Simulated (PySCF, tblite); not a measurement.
# C4H5NO: tautomers, NMR shifts, part 2 of 3

tblite 0.8.0 and PySCF 2.14.0. Atoms count from 0. The steps go on from the part before.

## 9. Relaxing the molecule with GFN2-xTB

This step treats C4H5NO, `C=C1NC=CO1`.

What the job is given:

```
{"job": {"kind": "relax", "xc": "GFN2-xTB", "basis": "xTB"}, "charge": 0, "multiplicity": 1}
C      2.026800     0.033800     0.207000
C      0.691500    -0.132700     0.106100
N     -0.183000     0.861000    -0.326900
C     -1.501100     0.309800    -0.293900
C     -1.388700    -0.948000     0.189600
O     -0.069200    -1.262000     0.430900
H      2.413700     1.007800    -0.094000
H      2.650800    -0.766600     0.577000
H      0.025900     1.835500    -0.651700
H     -2.461500     0.727600    -0.529500
H     -2.194400    -1.660700     0.333400
```

The log of the run:

```text
step      E/eV     max force
  0    -491.29062    1.990
  1    -491.40571    1.068
  2    -491.48163    0.824
  3    -491.51648    0.581
  4    -491.53035    0.500
  5    -491.54680    0.409
  6    -491.55724    0.353
  7    -491.56451    0.217
  8    -491.56855    0.193
  9    -491.57055    0.126
 10    -491.57132    0.065
 11    -491.57168    0.066
 12    -491.57214    0.081
 13    -491.57271    0.083
 14    -491.57316    0.072
 15    -491.57341    0.069
 16    -491.57361    0.060
 17    -491.57390    0.062
 18    -491.57424    0.061
 19    -491.57450    0.045
 20    -491.57461    0.029
 21    -491.57466    0.019
 22    -491.57468    0.016
 23    -491.57470    0.008
```

The steps of the relaxation:

```
step  energy from step 0 (eV)  largest force (eV/Å)
   0                   0.0000                1.9897
   1                  -0.1151                1.0681
   2                  -0.1910                0.8240
   3                  -0.2259                0.5808
   4                  -0.2397                0.5001
   5                  -0.2562                0.4091
   6                  -0.2666                0.3534
   7                  -0.2739                0.2170
   8                  -0.2779                0.1929
   9                  -0.2799                0.1256
  10                  -0.2807                0.0651
  11                  -0.2811                0.0664
  12                  -0.2815                0.0808
  13                  -0.2821                0.0830
  14                  -0.2825                0.0717
  15                  -0.2828                0.0694
  16                  -0.2830                0.0599
  17                  -0.2833                0.0621
  18                  -0.2836                0.0608
  19                  -0.2839                0.0445
  20                  -0.2840                0.0286
  21                  -0.2840                0.0191
  22                  -0.2841                0.0162
  23                  -0.2841                0.0077
```

Distances of close pairs at the start and the end, largest changes first:

```
  bond  before (Å)  after (Å)  change (Å)
 N2–H8       1.048      1.001      -0.048
 N2–C3       1.429      1.384      -0.046
 C1–O5       1.400      1.369      -0.031
 C0–H6       1.090      1.071      -0.019
 C0–C1       1.349      1.332      -0.017
C4–H10       1.085      1.069      -0.016
 C3–C4       1.352      1.336      -0.016
 C0–H7       1.080      1.070      -0.010
```

The end geometry stands in the next job.

## 10. Infrared spectrum with GFN2-xTB

What the job is given:

```
{"job": {"kind": "ir", "xc": "GFN2-xTB", "basis": "xTB"}, "charge": 0, "multiplicity": 1}
C      1.981593     0.035734     0.204466
C      0.659258    -0.088616     0.099909
N     -0.254340     0.859214    -0.339492
C     -1.517835     0.298527    -0.280687
C     -1.372934    -0.947846     0.177892
O     -0.046702    -1.216298     0.421103
H      2.468353     0.951151    -0.064725
H      2.579247    -0.777501     0.559742
H     -0.019133     1.784738    -0.638352
H     -2.394820     0.837454    -0.570103
H     -2.071839    -1.731215     0.378319
```

The log of the run:

```text
mode    cm-1     km/mol
  1     107.2     80.05
  2     249.0     37.54
  3     351.9      0.70
  4     530.4      4.85
  5     599.3     32.39
  6     642.7      2.22
  7     676.4      1.39
  8     703.1     33.38
  9     727.6     10.13
 10     783.3     15.37
 11     856.7      0.08
 12     906.5     40.88
 13     927.4     19.70
 14    1034.7     56.25
 15    1100.3     14.95
 16    1120.0      1.62
 17    1162.6      7.14
 18    1278.0     70.42
 19    1311.0     90.02
 20    1393.5     24.92
 21    1622.8      1.40
 22    1746.8    455.44
 23    3160.0      6.06
 24    3190.5      3.76
 25    3202.1     22.53
 26    3208.0     10.02
 27    3560.1     18.92
ZPE 216.236  H(298)-E 233.472  G(298)-E 140.998 kJ/mol  S 310.16 J/(mol K)
```

The strongest bands and the atoms that carry them (share of the mass-weighted mode):

```
cm⁻¹  km/mol                               atoms
 107    80.0                    H8 41 %, N2 36 %
 249    37.5           H8 37 %, O5 18 %, C0 16 %
 703    33.4           H7 52 %, H6 26 %, C0 14 %
 906    40.9  O5 33 %, H6 24 %, C0 16 %, H7 12 %
1035    56.2           H9 30 %, O5 24 %, H8 17 %
1278    70.4                    C1 31 %, N2 25 %
1311    90.0                    C3 32 %, N2 31 %
1747   455.4                    C1 60 %, C0 30 %
```

## 11. Optimising the geometry at PBE0-D3(BJ)/def2-SVP

This step treats C4H5NO, `C=C1NC=CO1`.

The job, as its differences from that of step 10:

```diff
@@ -1,2 +1,2 @@
-{"job": {"kind": "ir", "xc": "GFN2-xTB", "basis": "xTB"}, "charge": 0, "multiplicity": 1}
+{"job": {"xc": "PBE0", "basis": "def2-SVP", "d3": "d3bj", "grid": 1, "kind": "geom"}, "charge": 0, "multiplicity": 1}
 C      1.981593     0.035734     0.204466
```

The log of the run:

```text
step   0  E = -284.82951244  max force = 0.014261
step   1  E = -284.83109602  max force = 0.003610
step   2  E = -284.83112175  max force = 0.000425
step   3  E = -284.83112415  max force = 0.000155
optimisation converged
```

Run time: 25 s. Hardware: 1 thread of Arm Neoverse N1, shared host; peak memory 0.46 GiB.

Relaxation path:

| step | energy from step 0 (eV) | largest force component (eV/Å) |
| --- | --- | --- |
| 0 | 0.0000 | 0.7333 |
| 1 | -0.0431 | 0.1856 |
| 2 | -0.0438 | 0.0219 |
| 3 | -0.0439 | 0.0080 |

Close pairs (by a distance rule), those that changed most:

```csv
bond,before (Å),after (Å),change (Å)
C0–H7,1.070,1.087,+0.018
C0–H6,1.071,1.088,+0.017
C3–H9,1.069,1.086,+0.017
C4–H10,1.069,1.085,+0.016
C0–C1,1.332,1.345,+0.012
N2–H8,1.001,1.007,+0.006
C3–C4,1.336,1.341,+0.005
C1–N2,1.388,1.384,-0.004
```

The end geometry stands in the next job.

```
                         at the end point                value
  point group (found at 0.08 Å tolerance)                   Cs
rotational constants (GHz, main isotopes)  8.890, 3.895, 2.708
                        dipole moment (D)                 3.20
```

## 12. Harmonic vibrations (C₄H₅NO, C=C1NC=CO1): PBE0-D3(BJ)/def2-SVP

What the job is given:

```
{"job": {"xc": "PBE0", "basis": "def2-SVP", "d3": "d3bj", "grid": 2, "kind": "hessian"}, "charge": 0, "multiplicity": 1}
C      2.001736     0.038597     0.207773
C      0.666338    -0.067110     0.090539
N     -0.268290     0.864897    -0.325829
C     -1.533748     0.299465    -0.276092
C     -1.371392    -0.957326     0.161405
O     -0.040166    -1.198429     0.387392
H      2.504693     0.969307    -0.047982
H      2.579816    -0.812602     0.559799
H     -0.040802     1.803361    -0.611508
H     -2.433120     0.839735    -0.555925
H     -2.062941    -1.769487     0.357885
```

The log of the run:

```text
coarse grid: 9592 points
cycle   1  E = -284.7179904237  dE =  1.157e+00  |g| = 5.469e-01  |ddm| = 3.700e+00
cycle   2  E = -284.6579296634  dE =  6.006e-02  |g| = 7.552e-01  |ddm| = 1.179e+00
cycle   3  E = -284.7840042602  dE = -1.261e-01  |g| = 1.281e-01  |ddm| = 7.446e-01
cycle   4  E = -284.7873756596  dE = -3.371e-03  |g| = 4.670e-02  |ddm| = 1.475e-01
cycle   5  E = -284.7878524097  dE = -4.768e-04  |g| = 1.519e-02  |ddm| = 5.522e-02
cycle   6  E = -284.7879108394  dE = -5.843e-05  |g| = 3.820e-03  |ddm| = 1.793e-02
cycle   7  E = -284.7879134239  dE = -2.584e-06  |g| = 1.863e-03  |ddm| = 4.716e-03
final grid: 93896 points
cycle   8  E = -284.8311145246  dE = -1.947e-05  |g| = 8.388e-03  |ddm| = 2.405e-02
cycle   9  E = -284.8310960547  dE =  1.847e-05  |g| = 1.286e-02  |ddm| = 1.595e-02
cycle  10  E = -284.8311287318  dE = -3.268e-05  |g| = 1.692e-03  |ddm| = 1.051e-02
cycle  11  E = -284.8311294590  dE = -7.272e-07  |g| = 2.867e-04  |ddm| = 1.880e-03
cycle  12  E = -284.8311294772  dE = -1.823e-08  |g| = 8.823e-05  |ddm| = 3.214e-04
cycle  13  E = -284.8311294791  dE = -1.911e-09  |g| = 1.568e-05  |ddm| = 9.845e-05
cycle  14  E = -284.8311294792  dE = -4.025e-11  |g| = 1.097e-05  |ddm| = 2.829e-05
cycle  15  E = -284.8311294792  dE = -2.763e-11  |g| = 1.554e-06  |ddm| = 1.119e-05
converged SCF energy = -284.8311294792

mode    cm-1
  1      70.7
  2     265.8
  3     384.1
  4     574.6
  5     622.5
  6     635.1
  7     683.6
  8     722.4
  9     728.4
 10     826.7
 11     909.1
 12     923.1
 13     950.0
 14    1078.1
 15    1145.8
 16    1196.8
 17    1252.9
 18    1352.2
 19    1420.1
 20    1449.9
 21    1695.3
 22    1782.8
 23    3215.4
 24    3308.3
 25    3328.2
 26    3337.0
 27    3746.4
ZPE 224.932  H(298)-E 241.917  G(298)-E 149.761 kJ/mol  S 309.09 J/(mol K)
```

Run time: 4.3 min. Hardware: 1 thread of Arm Neoverse N1, shared host; peak memory 1.6 GiB.

Zero-point energy 224.93 kJ/mol (xTB gave 216.24).

## 13. Single point (C₄H₅NO, C=C1NC=CO1): wB97X-D3(BJ)/def2-TZVP

Geometry: PBE0-D3(BJ)/def2-SVP.

The job, as its differences from that of step 12:

```diff
@@ -1,2 +1,2 @@
-{"job": {"xc": "PBE0", "basis": "def2-SVP", "d3": "d3bj", "grid": 2, "kind": "hessian"}, "charge": 0, "multiplicity": 1}
+{"job": {"kind": "sp", "xc": "wB97X", "basis": "def2-TZVP", "d3": "d3bj", "grid": 2}, "charge": 0, "multiplicity": 1}
 C      2.001736     0.038597     0.207773
```

The log of the run:

```text
coarse grid: 9592 points
cycle   1  E = -285.5032994497  dE =  1.467e+00  |g| = 5.768e-01  |ddm| = 2.607e+00
cycle   2  E = -285.5199569937  dE = -1.666e-02  |g| = 5.673e-01  |ddm| = 6.806e-01
cycle   3  E = -285.5762093419  dE = -5.625e-02  |g| = 7.431e-02  |ddm| = 3.216e-01
cycle   4  E = -285.5771252699  dE = -9.159e-04  |g| = 3.560e-02  |ddm| = 6.658e-02
cycle   5  E = -285.5774102834  dE = -2.850e-04  |g| = 8.379e-03  |ddm| = 3.122e-02
cycle   6  E = -285.5774303050  dE = -2.002e-05  |g| = 2.028e-03  |ddm| = 9.500e-03
cycle   7  E = -285.5774320489  dE = -1.744e-06  |g| = 9.509e-04  |ddm| = 3.449e-03
final grid: 93896 points
cycle   8  E = -285.5641099885  dE = -4.851e-05  |g| = 5.281e-03  |ddm| = 4.717e-02
cycle   9  E = -285.5641093286  dE =  6.600e-07  |g| = 5.756e-03  |ddm| = 5.923e-03
cycle  10  E = -285.5641146028  dE = -5.274e-06  |g| = 4.793e-04  |ddm| = 2.849e-03
cycle  11  E = -285.5641146531  dE = -5.028e-08  |g| = 2.429e-04  |ddm| = 6.029e-04
cycle  12  E = -285.5641146692  dE = -1.603e-08  |g| = 5.033e-05  |ddm| = 2.725e-04
cycle  13  E = -285.5641146705  dE = -1.309e-09  |g| = 2.322e-05  |ddm| = 1.310e-04
converged SCF energy = -285.5641146705
```

Wall time 19 s (1 thread of Arm Neoverse N1, shared host); peak memory 0.73 GiB.

## 14. Single point (C4H5NO, C=C1NC=CO1): wB97X-D3(BJ)/def2-TZVP in water

Geometry: PBE0-D3(BJ)/def2-SVP.

The job, as its differences from that of step 13:

```diff
@@ -1,2 +1,2 @@
-{"job": {"kind": "sp", "xc": "wB97X", "basis": "def2-TZVP", "d3": "d3bj", "grid": 2}, "charge": 0, "multiplicity": 1}
+{"job": {"kind": "sp", "xc": "wB97X", "basis": "def2-TZVP", "d3": "d3bj", "grid": 2, "solvent": "water"}, "charge": 0, "multiplicity": 1}
 C      2.001736     0.038597     0.207773
```

The log of the run:

```text
final grid: 93896 points
cycle   1  E = -285.5756331506  dE = -1.513e-03  |g| = 2.555e-02  |ddm| = 1.874e-01
cycle   2  E = -285.5757984431  dE = -1.653e-04  |g| = 2.170e-02  |ddm| = 6.312e-02
cycle   3  E = -285.5758991641  dE = -1.007e-04  |g| = 5.259e-03  |ddm| = 1.615e-02
cycle   4  E = -285.5759159758  dE = -1.681e-05  |g| = 2.504e-03  |ddm| = 1.486e-02
cycle   5  E = -285.5759198603  dE = -3.885e-06  |g| = 6.805e-04  |ddm| = 7.152e-03
cycle   6  E = -285.5759202731  dE = -4.128e-07  |g| = 3.953e-04  |ddm| = 2.071e-03
cycle   7  E = -285.5759203713  dE = -9.819e-08  |g| = 1.075e-04  |ddm| = 1.165e-03
cycle   8  E = -285.5759203792  dE = -7.862e-09  |g| = 3.967e-05  |ddm| = 3.394e-04
converged SCF energy = -285.5759203792
```

Run time: 20 s. Hardware: 1 thread of Arm Neoverse N1, shared host; peak memory 0.81 GiB.

## 15. Single point (C4H5NO, C=C1NC=CO1): wB97X-D3(BJ)/def2-TZVP in dimethylsulfoxide

Geometry: PBE0-D3(BJ)/def2-SVP.

The job, as its differences from that of step 14:

```diff
@@ -1,2 +1,2 @@
-{"job": {"kind": "sp", "xc": "wB97X", "basis": "def2-TZVP", "d3": "d3bj", "grid": 2, "solvent": "water"}, "charge": 0, "multiplicity": 1}
+{"job": {"kind": "sp", "xc": "wB97X", "basis": "def2-TZVP", "d3": "d3bj", "grid": 2, "solvent": "dimethylsulfoxide"}, "charge": 0, "multiplicity": 1}
 C      2.001736     0.038597     0.207773
```

The log of the run:

```text
final grid: 93896 points
cycle   1  E = -285.5754616063  dE = -1.472e-03  |g| = 2.524e-02  |ddm| = 1.849e-01
cycle   2  E = -285.5756209046  dE = -1.593e-04  |g| = 2.151e-02  |ddm| = 6.200e-02
cycle   3  E = -285.5757196527  dE = -9.875e-05  |g| = 5.161e-03  |ddm| = 1.592e-02
cycle   4  E = -285.5757357704  dE = -1.612e-05  |g| = 2.461e-03  |ddm| = 1.449e-02
cycle   5  E = -285.5757395204  dE = -3.750e-06  |g| = 6.694e-04  |ddm| = 7.019e-03
cycle   6  E = -285.5757399165  dE = -3.960e-07  |g| = 3.876e-04  |ddm| = 2.025e-03
cycle   7  E = -285.5757400104  dE = -9.391e-08  |g| = 1.056e-04  |ddm| = 1.136e-03
cycle   8  E = -285.5757400179  dE = -7.546e-09  |g| = 3.895e-05  |ddm| = 3.319e-04
converged SCF energy = -285.5757400179
```

Run time: 20 s. Hardware: 1 thread of Arm Neoverse N1, shared host; peak memory 0.81 GiB.

## 16. Tautomers: wB97X-D3(BJ)/def2-TZVP

This step combines the energies above: geometries from PBE0-D3(BJ)/def2-SVP, zero-point and thermal terms from PBE0-D3(BJ)/def2-SVP.

What the job is given:

```
{"job": {"kind": "ta", "tautomers": ["C=C1NC=CO1"], "geom": {"xc": "PBE0", "basis": "def2-SVP", "d3": "d3bj", "grid": 1}, "hess": 1, "level": {"xc": "wB97X", "basis": "def2-TZVP", "d3": "d3bj", "solvents": ["water", "dimethylsulfoxide"]}}, "charge": 0, "multiplicity": 1}
C     -1.840510    -0.064679     0.156875
C     -0.363622    -0.093102     0.073690
N      0.455027    -0.984893     0.532191
C      1.708440    -0.529771     0.182348
C      1.578544     0.644118    -0.486796
O      0.254278     0.927510    -0.558384
H     -2.178658    -0.946600     0.712629
H     -2.189672     0.843758     0.670841
H     -2.293294    -0.074656    -0.846551
H      2.616064    -1.074956     0.435070
H      2.264674     1.351027    -0.943737
```

Output (the driver's rows laid out field by field):

```text
tautomers, wB97X-D3(BJ)/def2-TZVP // PBE0-D3(BJ)/def2-SVP

row 1
  formula                 C4H5NO
  charge                  0
  multiplicity            1
  smiles                  Cc1ncco1
  kept                    yes
  pieces                  1
  point_group             Cs
  electronic              0.0
  enthalpy                0.0
  free_energy             0.0
  solution                water 0.0, dimethylsulfoxide 0.0
  share_gas               1.0
  share_solution          water 1.0, dimethylsulfoxide 1.0

row 2
  formula                 C4H5NO
  charge                  0
  multiplicity            1
  smiles                  C=C1NC=CO1
  kept                    yes
  pieces                  1
  point_group             Cs
  electronic              112.01
  enthalpy                109.38
  free_energy             108.02
  solution                water 98.63, dimethylsulfoxide 98.79
  share_gas               1.19e-19
  share_solution          water 5.257e-18, dimethylsulfoxide 4.929e-18
```

It took 12 min on 1 thread of Arm Neoverse N1, shared host; peak memory 0.81 GiB.

Energies above the first form (kJ/mol, gas phase, 298 K for the thermal columns):

```csv
no.,tautomer,electronic,enthalpy,free energy
form 0,Cc1ncco1,0.0,0.0,0.0
form 1,C=C1NC=CO1,112.0,109.4,108.0
```

Free energies in a continuum (kJ/mol, same sign): dimethylsulfoxide: form 0 0.0, form 1 98.8; water: form 0 0.0, form 1 98.6.

Shares at 298 K in the gas phase: 0: 100 %, 1: 0 %.

(Continued in part 3 of 3.)
